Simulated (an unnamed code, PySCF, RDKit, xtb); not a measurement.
# SO2F2: a search for the lowest isomer, part 2 of 2

Task: start from the formula SO2F2, draw up candidate structures, narrow them down in stages, and characterise the one that lies lowest at 298.15 K.

xtb, the unnamed code and PySCF; isolated molecules. Earlier steps stand in the parts before.

### 13 Frequencies after a tight-binding relaxation (GFN2-xTB)

start.xyz

```xyz
5
c063
F     -0.973947     0.961974    -1.122238
F      1.211823     1.037993    -0.297423
O     -0.523543     0.007900     1.084123
O      0.321005    -1.111475    -1.050760
S     -0.018627     0.030438    -0.255902
```

Started as:

```sh
$ xtb start.xyz --gfn 2 --ohess tight
```

Standard output, shortened:

```text
* xtb version 6.7.1
[...]
          :  # basis functions                  26          :
[...]
          :  # electrons                        32          :
[...]
          :  Hamiltonian                  GFN2-xTB          :
[...]
          :  net charge                          0          :
          :  unpaired electrons                  0          :
[...]
   *** convergence criteria satisfied after 10 iterations ***
[...]
   *** GEOMETRY OPTIMIZATION CONVERGED AFTER 7 ITERATIONS ***
[...]
   *** convergence criteria satisfied after 3 iterations ***
[...]
         ::                     SUMMARY                     ::
         :::::::::::::::::::::::::::::::::::::::::::::::::::::
         :: total energy             -20.874318885581 Eh    ::
         :: gradient norm              0.000624832560 Eh/a0 ::
         :: HOMO-LUMO gap              7.880608285705 eV    ::
         ::.................................................::
         :: SCC energy               -20.943836107935 Eh    ::
         :: -> isotropic ES            0.019183268743 Eh    ::
         :: -> anisotropic ES          0.007518568915 Eh    ::
         :: -> anisotropic XC         -0.006645048547 Eh    ::
         :: -> dispersion             -0.002940471185 Eh    ::
         :: repulsion energy           0.069517222354 Eh    ::
         :: add. restraining           0.000000000000 Eh    ::
         :: total charge              -0.000000000000 e     ::
         :::::::::::::::::::::::::::::::::::::::::::::::::::::
[...]
        16        2.0000           -0.5208694             -14.1736 (HOMO)
        17                         -0.2312624              -6.2930 (LUMO)
[...]
     #   Z          covCN         q      C6AA      α(0)
     1   9 F        0.788    -0.365    13.084     4.273
     2   9 F        0.788    -0.365    13.084     4.273
     3   8 O        0.860    -0.577    25.567     6.779
     4   8 O        0.860    -0.577    25.567     6.779
     5  16 S        3.295     1.884    84.718    15.491
[...]
          | TOTAL ENERGY              -20.874318885581 Eh   |
          | TOTAL ENTHALPY            -20.855209848425 Eh   |
          | TOTAL FREE ENERGY         -20.888385811793 Eh   |
          | GRADIENT NORM               0.000624837232 Eh/α |
[...]
```

### 14 Electronic excitations (TD-PBE0/def2-SVPD)

An in-house driver calls PySCF's response routines at TD-PBE0/def2-SVPD; it has no typed input.

Standard output:

```text
coarse grid: 5968 points
cycle   1  E = -747.0610392807  dE =  1.486e+00  |g| = 1.161e+00  |ddm| = 2.930e+00
cycle   2  E = -746.4513472543  dE =  6.097e-01  |g| = 2.165e+00  |ddm| = 2.839e+00
cycle   3  E = -747.3041558456  dE = -8.528e-01  |g| = 2.546e-01  |ddm| = 1.980e+00
cycle   4  E = -747.3145782882  dE = -1.042e-02  |g| = 8.263e-02  |ddm| = 2.332e-01
cycle   5  E = -747.3156949543  dE = -1.117e-03  |g| = 5.044e-03  |ddm| = 4.873e-02
cycle   6  E = -747.3157001702  dE = -5.216e-06  |g| = 7.304e-04  |ddm| = 4.894e-03
final grid: 57376 points
cycle   7  E = -747.4064690878  dE = -1.541e-05  |g| = 4.859e-03  |ddm| = 2.482e-02
cycle   8  E = -747.4064626063  dE =  6.481e-06  |g| = 7.669e-03  |ddm| = 9.280e-03
cycle   9  E = -747.4064731742  dE = -1.057e-05  |g| = 1.235e-03  |ddm| = 6.364e-03
cycle  10  E = -747.4064734579  dE = -2.837e-07  |g| = 8.967e-05  |ddm| = 1.143e-03
cycle  11  E = -747.4064734587  dE = -7.474e-10  |g| = 6.556e-05  |ddm| = 1.098e-04
cycle  12  E = -747.4064734594  dE = -7.140e-10  |g| = 1.312e-05  |ddm| = 5.261e-05
converged SCF energy = -747.4064734594

Static polarisability (au): isotropic 29.351, principal 27.042 28.870 32.141

Singlet excitations
state   eV       nm        f      main configurations
  1   7.6701    161.6   0.00157   H->L 0.98
  2   8.0105    154.8   0.00000   H-1->L 0.97
  3   8.3308    148.8   0.00000   H->L+1 0.99
  4   9.1665    135.3   0.03148   H-2->L 0.92
  5   9.2168    134.5   0.00867   H-1->L+1 0.65, H->L+2 0.28
  6   9.5401    130.0   0.05248   H-3->L 0.86, H-2->L+1 0.11
  7   9.9053    125.2   0.00000   H-1->L+2 0.89
  8  10.0560    123.3   0.00466   H-3->L+1 0.96

Triplet excitations (Tamm-Dancoff, eV): 7.1422 7.4976 7.9132
```

The roots found:

```
excited state  energy (eV)  strength
            1        7.670    0.0016
            2        8.011    0.0000
            3        8.331    0.0000
            4        9.166    0.0315
            5        9.217    0.0087
            6        9.540    0.0525
            7        9.905    0.0000
            8       10.056    0.0047
```

### 15 NMR shieldings (GIAO PBE0/pcSseg-1)

An in-house driver calls PySCF's response routines at GIAO PBE0/pcSseg-1; it has no typed input.

Standard output:

```text
coarse grid: 5968 points
cycle   1  E = -747.3908418917  dE =  1.516e+00  |g| = 1.239e+00  |ddm| = 2.584e+00
cycle   2  E = -746.7674733978  dE =  6.234e-01  |g| = 2.265e+00  |ddm| = 2.293e+00
cycle   3  E = -747.6511287482  dE = -8.837e-01  |g| = 2.623e-01  |ddm| = 1.568e+00
cycle   4  E = -747.6611138361  dE = -9.985e-03  |g| = 8.956e-02  |ddm| = 1.809e-01
cycle   5  E = -747.6622894010  dE = -1.176e-03  |g| = 6.439e-03  |ddm| = 3.960e-02
cycle   6  E = -747.6622975851  dE = -8.184e-06  |g| = 1.353e-03  |ddm| = 5.802e-03
final grid: 57376 points
cycle   7  E = -747.7260000302  dE = -1.951e-05  |g| = 7.404e-03  |ddm| = 1.329e-02
cycle   8  E = -747.7259857480  dE =  1.428e-05  |g| = 1.163e-02  |ddm| = 9.725e-03
cycle   9  E = -747.7260081330  dE = -2.239e-05  |g| = 1.780e-03  |ddm| = 7.070e-03
cycle  10  E = -747.7260086546  dE = -5.216e-07  |g| = 1.176e-04  |ddm| = 1.219e-03
cycle  11  E = -747.7260086564  dE = -1.734e-09  |g| = 7.381e-05  |ddm| = 9.586e-05
cycle  12  E = -747.7260086571  dE = -7.715e-10  |g| = 1.433e-05  |ddm| = 4.176e-05
converged SCF energy = -747.7260086571

GIAO shielding tensors (ppm)
atom      isotropic    diamagn.    paramagn.     s11        s22        s33       span
  0 F       90.129     473.603    -383.474    -53.944    -29.816    354.148    408.092
  1 F       90.130     474.117    -383.986    -53.943    -29.807    354.141    408.085
  2 O       67.070     396.296    -329.226     -6.052     55.915    151.347    157.399
  3 O       67.064     395.609    -328.545     -6.056     55.911    151.337    157.394
  4 S      170.319    1049.370    -879.052     -8.049      2.655    516.350    524.399
```

Isotropic shieldings, averaged over atoms that the bond graph makes equivalent (absolute, not shifts):

```csv
atoms,shielding (ppm)
"F1, F2",90.1
"O3, O4",67.1
S5,170.3
```

### 16 The cation at the same geometry (PBE0/def2-TZVPD)

input.yaml

```yaml
crystal:
  periodic: [false, false, false]
  atoms:
    - {symbol: F, position_ang: [-0.973947, 0.961974, -1.122238]}
    - {symbol: F, position_ang: [1.211823, 1.037993, -0.297423]}
    - {symbol: O, position_ang: [-0.523543, 0.007900, 1.084123]}
    - {symbol: O, position_ang: [0.321005, -1.111475, -1.050760]}
    - {symbol: S, position_ang: [-0.018627, 0.030438, -0.255902]}
basis:
  gaussian:
    orbitals: def2-TZVPD
hamiltonian:
  xc: {name: PBE0}
total_charge: 1
magnetization:
  spin_polarized: true
  initial_magnetization: 1
```

Started as:

```sh
$ dft run input.yaml --threads 1 --pin off --max-ram 2610MiB --events-out events.jsonl --progress --plain --runs-dir runs
```

Standard output:

```text
Warning: RAYON_NUM_THREADS=1 ignored (pool sized by the plan → 1); use --threads N
[... 2 set-up lines as earlier in the session ...]
  parameter a = 0.25
  parameter kappa = 0.804
  parameter beta = 0.06672455060314922
  exchange = (1 - a)*pbe_x(kappa = kappa, mu = beta*pi^2/3) + a*exact_x
  correlation = pbe_c(beta = beta)
1077 factors; their error is unknown
mean field evaluation 1: about -20332.4011 eV, gradient 5.6e1 eV
mean field evaluation 2: about -20317.8196 eV, gradient 9.1e1 eV
mean field evaluation 4: about -20340.8176 eV, gradient 2.4e0 eV
mean field evaluation 8: about -20340.8445 eV, gradient 8.6e-2 eV
mean field evaluation 16: about -20340.9032 eV, gradient 5.1e-4 eV
mean field evaluation 32: about -20340.8784 eV, gradient 1.9e0 eV
mean field -20340.90321003 eV, -747.5144054094 hartree, gradient 2.3e-5 eV, S^2 0.770688; 4 other end points of the search recorded, 0 dependent functions left out
reference -20340.90323897 eV, -747.5144064728 hartree; 25, 24 occupied and 181, 182 virtual orbitals, 1077 factors
Total energy: -20340.90323897 eV, -747.5144064728 hartree
```

Wall time 93 s (1 thread of AMD EPYC (Zen 3), shared host); peak memory 0.81 GiB.

Difference from the parent: 13.39 eV.

### 17 The anion at the same geometry (PBE0/def2-TZVPD)

Edit input.yaml of step 16 so:

```diff
@@ -11,5 +11,3 @@
     orbitals: def2-TZVPD
-hamiltonian:
-  xc: {name: PBE0}
-total_charge: 1
+total_charge: -1
 magnetization:
@@ -17 +15,5 @@
   initial_magnetization: 1
+hamiltonian:
+  xc: {name: PBE0}
+scf:
+  lower_state_search: "off"
```

Started as:

```sh
$ dft run input.yaml --threads 1 --pin off --max-ram 2610MiB --events-out events.jsonl --progress --plain --runs-dir runs
```

Standard output, shortened:

```text
Warning: RAYON_NUM_THREADS=1 ignored (pool sized by the plan → 1); use --threads N
[... 2 set-up lines as earlier in the session ...]
[...]
1077 factors; their error is unknown
[...]
mean field -20353.78377391 eV, -747.9877574011 hartree, gradient 7.8e-6 eV, S^2 0.751072; 0 other end points of the search recorded, 0 dependent functions left out
reference -20353.78379889 eV, -747.9877583189 hartree; 26, 25 occupied and 180, 181 virtual orbitals, 1077 factors
Total energy: -20353.78379889 eV, -747.9877583189 hartree
Checks for a lower state left out: stability, starts, cluster_reference, orbital_swaps, neighbouring_geometries, increment
```

It took 30 s on 1 thread of AMD EPYC (Zen 3), shared host; peak memory 0.51 GiB.

Parent less the species with the added electron: -0.50 eV. The extra electron isn't bound at this geometry, so the number measures the basis, not the molecule.

### 18 The triplet at the same geometry (PBE0/def2-TZVPD)

Edit input.yaml of step 17 so:

```diff
@@ -11,9 +11,6 @@
     orbitals: def2-TZVPD
-total_charge: -1
 magnetization:
   spin_polarized: true
-  initial_magnetization: 1
+  initial_magnetization: 2
 hamiltonian:
   xc: {name: PBE0}
-scf:
-  lower_state_search: "off"
```

Started as:

```sh
$ dft run input.yaml --threads 1 --pin off --max-ram 2610MiB --events-out events.jsonl --progress --plain --runs-dir runs
```

Standard output, shortened:

```text
Warning: RAYON_NUM_THREADS=1 ignored (pool sized by the plan → 1); use --threads N
[... 7 set-up lines as earlier in the session ...]
1077 factors; their error is unknown
mean field evaluation 1: about -20341.5307 eV, gradient 4.3e1 eV
mean field evaluation 2: about -20332.1895 eV, gradient 6.9e1 eV
mean field evaluation 4: about -20346.9621 eV, gradient 4.7e0 eV
mean field evaluation 8: about -20347.0516 eV, gradient 1.8e-1 eV
mean field evaluation 16: about -20347.1117 eV, gradient 2.1e-3 eV
mean field evaluation 32: about -20346.7956 eV, gradient 4.7e0 eV
mean field -20347.11173276 eV, -747.7425644111 hartree, gradient 1.0e-5 eV, S^2 2.015409; 6 other end points of the search recorded, 0 dependent functions left out
reference -20347.11177387 eV, -747.7425659220 hartree; 26, 24 occupied and 180, 182 virtual orbitals, 1077 factors
Total energy: -20347.11177387 eV, -747.7425659220 hartree
```

It took 1.9 min on 1 thread of AMD EPYC (Zen 3), shared host; peak memory 0.81 GiB.

It lies 7.18 eV above the singlet.

### 19 Stability of the closed-shell solution (PBE0/def2-SVP)

input.py

```python
from pyscf import gto, dft

mol = gto.Mole()
mol.atom = [
    ('F', (-0.973947, 0.961974, -1.122238)),
    ('F', (1.211823, 1.037993, -0.297423)),
    ('O', (-0.523543, 0.007900, 1.084123)),
    ('O', (0.321005, -1.111475, -1.050760)),
    ('S', (-0.018627, 0.030438, -0.255902)),
]
mol.charge = 0
mol.basis = 'def2-svp'
mol.max_memory = 1860
mol.verbose = 3
mol.build()

mf = dft.RKS(mol)
mf.xc = 'pbe0'
mf = mf.density_fit(auxbasis='def2-universal-jkfit')
mf.grids.level = 3
mf.max_cycle = 100
mf.kernel()
if not mf.converged:
    mf = mf.newton().run(mf.mo_coeff, mf.mo_occ)

energy = mf.e_tot
print('E(%s) = %.9f' % ('PBE0', energy))
mo_i, mo_e, stable_i, stable_e = mf.stability(internal=True, external=True, return_status=True)
print('stable: internal', stable_i, 'external', stable_e)
```

Started as:

```sh
$ OMP_NUM_THREADS=1 python input.py
```

Standard output:

```text
converged SCF energy = -747.364549678817
E(PBE0) = -747.364549679
<class 'pyscf.df.df_jk.DFRKS'> wavefunction is stable in the internal stability analysis
<class 'pyscf.df.df_jk.DFRKS'> wavefunction is stable in the real -> complex stability analysis
<class 'pyscf.df.df_jk.DFRKS'> wavefunction is stable in the RHF/RKS -> UHF/UKS stability analysis
stable: internal True external True
```

### 20 Summary of results

The summary covers parts 1 to 2.

| quantity | value |
| --- | --- |
| lowest structure found | O=S(=O)(F)F, singlet, C2v |
| next finalist | [O-][S@+](F)OF, singlet, 83.8 kcal/mol higher in G |
| share at equilibrium, among the finalists | 100.0 % |
| funnel | 17 starts, 10 minima at GFN2-xTB, 6 screening runs, 3 relaxed, 3 ranked |
| harmonic wavenumbers, lowest and highest (r2SCAN-D4/def2-SVP) | 349 and 1480 cm⁻¹ |
| rotational constants, same geometry | 0.162, 0.1597, 0.1592 cm⁻¹ |
| dipole moment (PBE0/def2-TZVPD) | 0.77 D |
| HOMO energy (PBE0/def2-TZVPD) | -10.81 eV |
| LUMO energy (PBE0/def2-TZVPD) | -1.23 eV |
| HOMO–LUMO gap (PBE0/def2-TZVPD) | 9.57 eV |
| lowest excitation (TD-PBE0/def2-SVPD) | 7.67 eV (f = 0.002) |
| strongest of the states computed, same level | 9.54 eV (f = 0.052) |
| lowest triplet excitation, same level, Tamm-Dancoff | 7.14 eV |
| vertical ionisation energy | 13.39 eV |
| vertical electron affinity | -0.50 eV (unbound: the value depends on the basis) |
| vertical triplet less singlet | +7.18 eV |

In words: The lowest structure found is `O=S(=O)(F)F`. Among the finalists first place is clear (83.8 kcal/mol); structures outside the list aren't covered. GFN2-xTB, r2SCAN-D4/def2-SVP, r2SCAN-D4/def2-SVP, relaxed, HF/def2-TZVP and MP2/def2-TZVP already put its bonding pattern lowest among the structures in one piece; HF/STO-3G favours the singlet [O][S]([F])[O][F] ‡. A measured dipole moment is 1.12 D (NIST CCCBDB Release 22 (SRD 101), experimental dipoles). The calculated dipole moment of 0.77 D is off by -0.35 D. So large a miss can be the level of theory's own, or it may mean another phase, state or a wrong row. Lowest found is not proven lowest: the search is finite, and each finalist counts with one conformer.

‡ marks the bonded skeleton alone, with all bonds drawn single: no Lewis structure was assigned that passes a check against the bond lengths.
